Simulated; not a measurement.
Born–Oppenheimer molecular dynamics of BH4NO (7 atoms, charge 0, multiplicity 1). It starts from a relaxed structure.

Method: RKS PBE0/def2-SVP.

```json
{
 "ensemble": "NVE (velocity Verlet)",
 "time step": "0.5 fs",
 "steps asked": "250",
 "starting velocities drawn for": "300 K",
 "seed": "506038"
}
```

First frame:

```xyz
7
Properties=species:S:1:pos:R:3
B -0.049 -0.188 0.076
H -0.184 -0.267 1.276
O 1.230 -0.219 -0.400
H 1.292 -0.153 -1.358
N -1.191 -0.072 -0.737
H -2.120 -0.053 -0.341
H -1.182 0.000 -1.746
```

(1) What does the run give?

(2) What happens to the structure?

(3) How do temperature and energy run in time?

Results:

(1) The run went to its last step.

```yaml
steps_done: 250
time_covered: 125 fs
mean_temperature_over_the_second_half: 146 K
spread_of_the_potential_energy_over_the_second_half: 5.1 meV per atom
mean_potential_energy_of_the_second_half_above_the_start: 14.2 meV per atom
```

The conserved energy stayed within 0.06 meV per atom of its start (net change 0.036 meV per atom), so the integration is sound. Over the second half the temperature averaged 0.49 of the 300 K drawn at the start: a run that starts near a minimum puts about half its kinetic energy into the potential. A run of 0.12 ps of so small a system gives no equilibrium averages.

(2) The same pairs are bonded in the first frame and the last. Pairs count as bonded within 1.25 times the sum of covalent radii (0.12 Å more for H–H). The details hang on the random start.

(3) 
```json
{"time (fs)": "0", "T (K)": "300", "potential energy less start (eV)": "0.000", "conserved less start (meV/atom)": "0.00"}
{"time (fs)": "10", "T (K)": "53", "potential energy less start (eV)": "0.160", "conserved less start (meV/atom)": "0.05"}
{"time (fs)": "20", "T (K)": "174", "potential energy less start (eV)": "0.082", "conserved less start (meV/atom)": "0.03"}
{"time (fs)": "30", "T (K)": "141", "potential energy less start (eV)": "0.103", "conserved less start (meV/atom)": "0.04"}
{"time (fs)": "40", "T (K)": "165", "potential energy less start (eV)": "0.088", "conserved less start (meV/atom)": "0.03"}
{"time (fs)": "50", "T (K)": "141", "potential energy less start (eV)": "0.103", "conserved less start (meV/atom)": "0.03"}
{"time (fs)": "60", "T (K)": "138", "potential energy less start (eV)": "0.105", "conserved less start (meV/atom)": "0.04"}
{"time (fs)": "70", "T (K)": "163", "potential energy less start (eV)": "0.089", "conserved less start (meV/atom)": "0.04"}
{"time (fs)": "80", "T (K)": "169", "potential energy less start (eV)": "0.085", "conserved less start (meV/atom)": "0.03"}
{"time (fs)": "90", "T (K)": "160", "potential energy less start (eV)": "0.090", "conserved less start (meV/atom)": "0.02"}
{"time (fs)": "100", "T (K)": "61", "potential energy less start (eV)": "0.155", "conserved less start (meV/atom)": "0.06"}
{"time (fs)": "110", "T (K)": "256", "potential energy less start (eV)": "0.029", "conserved less start (meV/atom)": "0.02"}
{"time (fs)": "120", "T (K)": "86", "potential energy less start (eV)": "0.139", "conserved less start (meV/atom)": "0.04"}
```

The run took 5.5 min on 1 thread of Arm Neoverse V1, on a shared host, peak memory 0.1 GiB.
